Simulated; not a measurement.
**Relative energies of C4H10S isomers**

5 of its isomers, all singlets with charge 0: A = diethyl sulfide `CCSCC`; B = isopropyl methyl sulfide `CSC(C)C`; C = 2-methyl-2-propanethiol `CC(C)(C)S`; D = 1-butanethiol `CCCCS`; E = methyl propyl sulfide `CCCSC`.

Shapes, held fixed at every level: PBE0-D4/def2-TZVP. Flexible molecules stand in one conformer, not always the lowest. Programs: an electronic-structure code.

Enthalpies at 298 K in kJ/mol, with harmonic thermal terms from PBE0-D4/def2-TZVP. Measured gas-phase heats of formation: A CRC Handbook of Chemistry and Physics; B CRC Handbook of Chemistry and Physics; C CRC Handbook of Chemistry and Physics; D CRC Handbook of Chemistry and Physics; E CRC Handbook of Chemistry and Physics.

```
               level                    kind  B − A  C − A  D − A  E − A
         HF/def2-SVP            Hartree–Fock   -0.7  -27.5  -20.8   -0.3
   PBE-D4/def2-TZVPP                     GGA   -2.0  -17.3   -1.2   +1.6
r2SCAN-D4/def2-TZVPP                meta-GGA   -3.1  -22.3   -3.8   +1.5
 B3LYP-D4/def2-TZVPP           global hybrid   -2.1  -18.7   -2.8   +1.6
  PBE0-D4/def2-TZVPP           global hybrid   -2.2  -19.5   -4.2   +1.1
  wB97X-V/def2-TZVPP  range-separated hybrid   -3.0  -22.7   -6.3   +0.8
    CCSD(T)/def2-SVP   coupled cluster or CI   -4.1  -40.5  -17.5   +1.3
CCSD(T)/CBS estimate   coupled cluster or CI   -3.7  -26.6   -6.2   +1.7
            measured              experiment   -7.0  -26.1   -4.5   +1.3
```

Experiment puts C lowest of these. All levels agree on that. Mean absolute errors: CCSD(T)/CBS estimate 1.5; r2SCAN-D4/def2-TZVPP 2.2; wB97X-V/def2-TZVPP 2.4; PBE0-D4/def2-TZVPP 3.0; B3LYP-D4/def2-TZVPP 3.6; PBE-D4/def2-TZVPP 4.4; HF/def2-SVP 6.4; CCSD(T)/def2-SVP 7.6 kJ/mol. The CBS estimate extrapolates MP2 from def2-TZVPP and def2-QZVPP and adds CCSD(T) − MP2 in the triple-zeta set, cores frozen. Gaps this small can turn on the conformers taken.

Time and hardware: 35 of the runs behind this (inputs of 15 atoms) took 2.8 s to 5.1 min of wall time each (median 7 s), on 4 threads of various Arm Neoverse and Intel Xeon processors. Of these: PBE-D4/def2-TZVPP single point (5 runs), 2.8 to 4.3 s each; r2SCAN-D4/def2-TZVPP single point (5 runs), 5.5 to 7.5 s each; CCSD(T)/def2-SVP single point (5 runs), 6.5 to 12 s each; PBE0-D4/def2-TZVP vibrational analysis (5 runs), 3.5 to 5.1 min each. The times give a sense of scale, and aren't a controlled comparison. The hosts were shared, and the program was a development build.
